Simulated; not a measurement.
Reaction: C3H3 (SMILES [CH]1C=C1, doublet) → C3H3 (SMILES [C]1=CC1, doublet)
Each species at its own B3LYP-D3(BJ)/def2-TZVP minimum.

Quantity: isomerisation energy (0 K, harmonic B3LYP-D3(BJ) zero-point energies), in kJ/mol. UHF or UKS for unpaired electrons; spin-orbit terms are left out. CBS(X,Y): correlation extrapolated as X^-3, Hartree-Fock from the larger set. A bracket is a step between two methods taken in the basis named. Functionals run without relativity, which enters their misses. '+ core + X2C': CCSD(T) terms for core correlation (cc-pwCVTZ) and scalar relativity (cc-pVTZ-DK). The UHF reference of C3H3 ([C]1=CC1, doublet) is spin-contaminated (<S^2> up to 0.14 over the pure value in the sets run).

CCSD(T)/CBS(aug-cc-pVTZ,aug-cc-pVQZ) + [CCSDT(Q) - CCSD(T)]/aug-cc-pVDZ + core + X2C gives 37.7 kJ/mol.

Q: What does PBE/def2-TZVPD give here, and how do the other levels compare?

A: PBE gives 41.8 kJ/mol, 4.1 kJ/mol above it. Differences of the others: B3LYP/def2-TZVPD 5.5; wB97M-V/def2-TZVPD 6.1; CCSD(T)/CBS(cc-pVTZ,cc-pVQZ) + core + X2C 1.4 kJ/mol. Nearer than PBE: CCSD(T)/CBS(cc-pVTZ,cc-pVQZ) + core + X2C.
